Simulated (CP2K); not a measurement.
# SiH2SF (SMILES F[SiH]S) at UMP2/Ahlrichs-pVDZ (ngrids 5)

What is the vertical ionisation energy of SiH2SF at UMP2/Ahlrichs-pVDZ (ngrids 5)? 

Program for the calculation: CP2K 2026.2.

1 further run of the same task is left out (it didn't finish).

### Step 1. The system as given

SiH2SF: 5 atoms, total charge 0, spin state doublet. SMILES: `F[SiH]S`. The shape is that of a PBE0-D4/def2-TZVP optimisation. This is one conformer, not always the lowest.

Bond lengths: F1–Si2 1.603 Å, Si2–S3 2.121 Å, Si2–H4 1.489 Å, S3–H5 1.345 Å. Angles: F1–Si2–S3 112.5°, F1–Si2–H4 107.7°, S3–Si2–H4 105.3°, Si2–S3–H5 95.0°.

### Step 2. A single-point energy at UMP2/Ahlrichs-pVDZ (ngrids 5)

molecule.pdb

```
HETATM    1 F    MOL A   1      -1.242  -0.527   1.134  1.00  0.00           F
HETATM    2 Si   MOL A   1      -0.629  -0.168  -0.303  1.00  0.00          SI
HETATM    3 S    MOL A   1       1.401   0.438  -0.192  1.00  0.00           S
HETATM    4 H    MOL A   1      -0.622  -1.416  -1.116  1.00  0.00           H
HETATM    5 H    MOL A   1       1.143   1.600   0.435  1.00  0.00           H
END
```

molecule.inp

```
&GLOBAL
  PROJECT_NAME molecule
  RUN_TYPE ENERGY
  PRINT_LEVEL MEDIUM
&END
&FORCE_EVAL
  METHOD QUICKSTEP
  &DFT
    BASIS_SET_FILE_NAME EMSL_BASIS_SETS
    POTENTIAL_FILE_NAME POTENTIAL
    CHARGE 0
    MULTIPLICITY 2
    UNRESTRICTED_KOHN_SHAM T
    &QS
      METHOD GAPW
      EPS_DEFAULT 1.0E-10
    &END
    &MGRID
      CUTOFF 220
      REL_CUTOFF 60
      NGRIDS 5
    &END
    &POISSON
      PERIODIC NONE
      POISSON_SOLVER WAVELET
    &END
    &SCF
      SCF_GUESS ATOMIC
      EPS_SCF 1.0E-06
      MAX_SCF 80
      ADDED_MOS 5
      &DIAGONALIZATION
        ALGORITHM STANDARD
      &END
      &MIXING
        METHOD DIRECT_P_MIXING
        ALPHA 0.4
      &END
    &END
    &XC
      &XC_FUNCTIONAL NONE
      &END
      &HF
        FRACTION 1
        &SCREENING
          EPS_SCHWARZ 1.0E-09
          SCREEN_ON_INITIAL_P F
        &END
        &INTERACTION_POTENTIAL
          POTENTIAL_TYPE COULOMB
        &END
        &MEMORY
          MAX_MEMORY 1050
        &END
      &END
      &WF_CORRELATION
        &MP2
          METHOD DIRECT_CANONICAL
        &END
        MEMORY 900
      &END
    &END
    &PRINT
      &MOMENTS
        PERIODIC F
        REFERENCE COM
        MAX_MOMENT 1
      &END
      &MO ON
        ENERGIES T
        OCCUPATION_NUMBERS T
        NDIGITS 6
        &EACH
          QS_SCF 0
        &END
        ADD_LAST NUMERIC
      &END
      &HIRSHFELD OFF
      &END
    &END
  &END
  &SUBSYS
    &CELL
      ABC [angstrom] 10 10 10
      PERIODIC NONE
    &END
    &TOPOLOGY
      COORD_FILE_NAME molecule.pdb
      COORD_FILE_FORMAT PDB
      CONN_FILE_FORMAT OFF
      &CENTER_COORDINATES
      &END
    &END
    &KIND F
      BASIS_SET Ahlrichs-pVDZ
      POTENTIAL ALL
    &END
    &KIND Si
      BASIS_SET Ahlrichs-pVDZ
      POTENTIAL ALL
    &END
    &KIND S
      BASIS_SET Ahlrichs-pVDZ
      POTENTIAL ALL
    &END
    &KIND H
      BASIS_SET Ahlrichs-pVDZ
      POTENTIAL ALL
    &END
  &END
&END
```

Run with:

```console
$ OMP_NUM_THREADS=1 cp2k.psmp -i molecule.inp -o molecule.out
```

Output:

```text
CP2K| version string:                                       CP2K version 2026.2
[...]
 GLOBAL| Method name                                                        CP2K
[...]
 GLOBAL| Run type                                                         ENERGY
[...]
 DFT| Spin unrestricted (spin-polarized) Kohn-Sham calculation               UKS
 DFT| Multiplicity                                                             2
[...]
 DFT| Charge                                                                   0
[...]
 QS| Method:                                                                GAPW
[...]
 QS| Density cutoff [a.u.]:                                                110.0
[...]
 QS| Relative density cutoff [a.u.]:                                        30.0
[...]
                             - Atoms:                                          5
[...]
                             - Spherical basis functions:                     60
[...]
 Number of electrons:                                                         21
[...]
     1 P_Mix/Diag. 0.40E+00    2.8     0.29223564      -786.9914124966 -7.87E+02
[...]
    17 DIIS/Diag.  0.10E-05    0.5     0.00000075      -786.8110153922 -2.36E-11
  *** SCF run converged in    17 steps ***
[...]
  Overlap energy of the core charge distribution:               0.00000035129566
  Self energy of the core charge distribution:               -404.98823697610453
  Core Hamiltonian energy:                                   -393.67677158793219
  Hartree energy:                                              86.08824209781854
  Exchange-correlation energy:                                  0.00000000000000
  Hartree-Fock Exchange energy:                               -56.26928863884952
[...]
  Ideal and single determinant S**2 :                    0.750000       0.754211
[...]
                     Mulliken Population Analysis
 #  Atom  Element  Kind  Atomic population (alpha,beta) Net charge  Spin moment
       1     F        1         4.746196     4.718954    -0.465150     0.027242
       2     SI       2         7.013778     6.177342     0.808880     0.836436
       3     S        3         8.190293     8.113183    -0.303476     0.077110
       4     H        4         0.593875     0.536895    -0.130770     0.056981
       5     H        4         0.455857     0.453626     0.090517     0.002231
 # Total charge and spin       21.000000    20.000000    -0.000000     1.000000
[...]
  Dipole moment [Debye]
    X= -0.3585703E+00 Y=  0.1164035E+01 Z= -0.9551048E+00  Total=      1.5478296
[...]
 ENERGY| Total FORCE_EVAL ( QS ) energy [hartree]           -787.226213005454042
[...]
```

Run time: 14 s. Hardware: 1 thread of Arm Neoverse V2, shared host; peak memory 0.4 GiB.

### Step 3. The singlet cation

molecule.pdb is that of step 2.

job.inp

```
&GLOBAL
 PROJECT job
 RUN_TYPE ENERGY
 PRINT_LEVEL MEDIUM
&END GLOBAL

&FORCE_EVAL
 METHOD QUICKSTEP
 &DFT
  BASIS_SET_FILE_NAME EMSL_BASIS_SETS
  POTENTIAL_FILE_NAME POTENTIAL
  CHARGE 1
  &QS
   METHOD GAPW
   EPS_DEFAULT 1.0E-10
  &END QS
  &MGRID
   CUTOFF 220
   REL_CUTOFF 60
   NGRIDS 5
  &END MGRID
  &POISSON
   PERIODIC NONE
   POISSON_SOLVER WAVELET
  &END POISSON
  &SCF
   SCF_GUESS ATOMIC
   EPS_SCF 1.0E-06
   MAX_SCF 40
   &OT
    MINIMIZER CG
    PRECONDITIONER FULL_SINGLE_INVERSE
    LINESEARCH 3PNT
   &END OT
   &OUTER_SCF
    EPS_SCF 1.0E-06
    MAX_SCF 10
   &END OUTER_SCF
  &END SCF
  &XC
   &XC_FUNCTIONAL NONE
   &END XC_FUNCTIONAL
   &HF
    FRACTION 1
    &SCREENING
     EPS_SCHWARZ 1.0E-09
    &END SCREENING
    &MEMORY
     MAX_MEMORY 1050
    &END MEMORY
   &END HF
   &WF_CORRELATION
    &MP2
     METHOD DIRECT_CANONICAL
    &END MP2
    MEMORY 900
   &END WF_CORRELATION
  &END XC
  &PRINT
   &MOMENTS
    PERIODIC F
    REFERENCE COM
    MAX_MOMENT 1
   &END MOMENTS
   &MO_CUBES
    NLUMO 3
    NHOMO -1
    WRITE_CUBE F
   &END MO_CUBES
   &HIRSHFELD OFF
   &END HIRSHFELD
  &END PRINT
 &END DFT
 &SUBSYS
  &CELL
   ABC 10 10 10
   PERIODIC NONE
  &END CELL
  &TOPOLOGY
   COORD_FILE_NAME molecule.pdb
   COORD_FILE_FORMAT PDB
   CONN_FILE_FORMAT OFF
   &CENTER_COORDINATES
   &END CENTER_COORDINATES
  &END TOPOLOGY
  &KIND F
   BASIS_SET Ahlrichs-pVDZ
   POTENTIAL ALL
  &END KIND
  &KIND Si
   BASIS_SET Ahlrichs-pVDZ
   POTENTIAL ALL
  &END KIND
  &KIND S
   BASIS_SET Ahlrichs-pVDZ
   POTENTIAL ALL
  &END KIND
  &KIND H
   BASIS_SET Ahlrichs-pVDZ
   POTENTIAL ALL
  &END KIND
 &END SUBSYS
&END FORCE_EVAL
```

Run with:

```console
$ OMP_NUM_THREADS=1 cp2k.psmp -i job.inp > job.out 2>&1
```

Output:

```text
CP2K| version string:                                       CP2K version 2026.2
[...]
 GLOBAL| Method name                                                        CP2K
[...]
 GLOBAL| Run type                                                         ENERGY
[...]
 DFT| Spin restricted Kohn-Sham (RKS) calculation                            RKS
 DFT| Multiplicity                                                             1
[...]
 DFT| Charge                                                                   1
[...]
 QS| Method:                                                                GAPW
[...]
 QS| Density cutoff [a.u.]:                                                110.0
[...]
 QS| Relative density cutoff [a.u.]:                                        30.0
[...]
                             - Atoms:                                          5
[...]
                             - Spherical basis functions:                     60
[...]
 Number of electrons:                                                         40
[...]
     1 OT CG       0.64E-01    2.8     1.21424565      -739.0757511063 -7.39E+02
[...]
     2 OT CG       0.17E-02    0.3     0.00000073      -786.4909251342  1.23E-11
  *** SCF run converged in     2 steps ***
[...]
  Overlap energy of the core charge distribution:               0.00000035129566
  Self energy of the core charge distribution:               -404.98823697610453
  Core Hamiltonian energy:                                   -394.15001804284117
  Hartree energy:                                              86.62798815087086
  Exchange-correlation energy:                                  0.00000000000000
  Hartree-Fock Exchange energy:                               -55.91310825175165
[...]
                     Mulliken Population Analysis
 #  Atom  Element  Kind  Atomic population                           Net charge
       1     F        1          9.363233                             -0.363233
       2     SI       2         12.839045                              1.160955
       3     S        3         16.030017                             -0.030017
       4     H        4          0.936434                              0.063566
       5     H        4          0.831271                              0.168729
 # Total charge                             40.000000                  1.000000
[...]
  Dipole moment [Debye]
    X= -0.1736721E+01 Y=  0.1894820E+01 Z= -0.2919725E+01  Total=      3.8899015
[...]
 HOMO - LUMO gap [eV] :    9.373564
[...]
 ENERGY| Total FORCE_EVAL ( QS ) energy [hartree]           -786.916226872517427
[...]
```

Wall time 2.6 min (1 thread of Arm Neoverse V2, shared host); peak memory 0.38 GiB.

### Step 4. Results

Level: UMP2/Ahlrichs-pVDZ (ngrids 5).

```
                                                                  quantity          value
                                              doublet SiH2SF: total energy  -787.22621 Eh
   doublet SiH2SF: dipole moment (of the density that the program reports)         1.55 D
doublet SiH2SF: HOMO energy (Hartree–Fock orbitals) (highest over α and β)       -9.45 eV
 doublet SiH2SF: LUMO energy (Hartree–Fock orbitals) (lowest over α and β)        1.05 eV
                                        doublet SiH2SF: correlation energy     -415.2 mEh
                         doublet SiH2SF: ⟨S²⟩ of the reference determinant          0.754
                                              singlet cation: total energy  -786.91623 Eh
                       singlet cation: HOMO energy (Hartree–Fock orbitals)      -17.19 eV
                       singlet cation: LUMO energy (Hartree–Fock orbitals)       -7.81 eV
                     singlet cation: HOMO–LUMO gap (Hartree–Fock orbitals)        9.37 eV
                                        singlet cation: correlation energy     -425.3 mEh
                        vertical ionisation energy (to the singlet cation)       8.435 eV
```

In words: The vertical ionisation energy comes to 8.44 eV (195 kcal/mol). Only the singlet of the ionised species was computed; a triplet could lie lower.
